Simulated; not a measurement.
# Al2S (triplet): trial inputs and their diagnosis at a displaced geometry (v1)

1 input is run for Al2S (triplet) as typed; the log has to tell whether the result can be used and what must change.

The runs use an electronic-structure code, Gaussian basis; the settings change from run to run.

35 further runs of the same task are left out: 11 for a known fault of the program, 11 that didn't finish, 13 set aside as unsound or not needed. Runs told in other sessions of the task aren't counted.

## Step 1: The system

The geometry is a PBE0/def2-TZVP stationary point (not a proven minimum) with its atoms shifted at random (size 0.040 Å).

3 atoms, charge 0, spin multiplicity 3.

Atoms are counted from 1 here; the program's logs count them from 0.

Bond lengths: Al1–S2 2.206 Å, S2–Al3 2.209 Å. Angles: Al1–S2–Al3 177.7°.

## Step 2: Try 1

in.yaml reads:

```yaml
crystal:
  periodic: [false, false, false]
  atoms:
    - {symbol: Al, position_ang: [-0.015433, -0.009008, 2.206340]}
    - {symbol: S, position_ang: [-0.016266, -0.025151, 0.000887]}
    - {symbol: Al, position_ang: [0.031698, 0.034159, -2.207227]}
basis:
  gaussian: {orbitals: def2-SVP}
magnetization: {spin_polarized: false, initial_magnetization: 2}
hamiltonian: {xc: pbe}
correlation: {active_space: {window: {electrons: 4, orbitals: 4}}}
```

Run with:

```sh
$ dft run in.yaml --threads 1 --pin off --events-out ev --progress --plain --max-ram 2393MiB
```

Output:

```text
Error: invalid value for `correlation.active_space`: it starts from restricted Hartree–Fock orbitals; set hamiltonian.xc: hf without magnetization.spin_polarized
```

It took 0.03 s on 1 thread of Arm Neoverse V1, shared host.

What is wrong: The run was refused. An active space is asked on a functional's orbitals. To mend it, start from Hartree-Fock.

## Step 3: How the runs ended

```tsv
try	level	ended	cause	time
1	CASSCF(4,4)/def2-SVP	refused	an active space is asked on a functional's orbitals	0.03 s
```

1 refused.
